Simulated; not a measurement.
Species: bromine atom, Br (charge 0, doublet).

Quantity: electron affinity (to the singlet state of charge -1; a negative value means that the extra electron is unbound and the number depends on the basis; each state is the SCF solution reached for its spin), in eV. Valence correlation only, unless marked. UHF or UKS for open shells. No spin-orbit coupling. Frozen are the shells of the preceding noble gas and the d and f shells that filled before the atom's block. Non-relativistic. Anions need diffuse functions: aug- sets have them; def2-D sets add few. Basis-set limits of correlation are two-point, X^-3; Hartree-Fock from the larger set. [CCSD(T)-MP2]/basis is that difference in the basis named.

Measured: 3.36 eV (pymatgen's periodic table); it holds spin-orbit and relativistic effects, which these rows lack, and core correlation, which the frozen-core levels lack.

```tsv
level	program	electron affinity (eV)	error against measurement
SVWN5/def2-TZVPD	unnamed code	3.78	0.42
wB97X/def2-TZVPD	unnamed code	3.44	0.08
MP2/CBS(aug-cc-pVTZ,aug-cc-pVQZ)	unnamed code	3.61	0.25
CCSD/aug-cc-pVDZ	unnamed code	3.26	-0.10
CCSD/CBS(def2-TZVPPD,def2-QZVPPD)	unnamed code	3.45	0.09
RI-MP2/CBS(def2-TZVPPD,def2-QZVPPD)+[CCSD(T)-MP2]/def2-QZVPPD	unnamed code	3.52	0.16
CCSD(T)/CBS(aug-cc-pVTZ,aug-cc-pVQZ)	unnamed code	3.56	0.20
```

The program is a first-principles code.
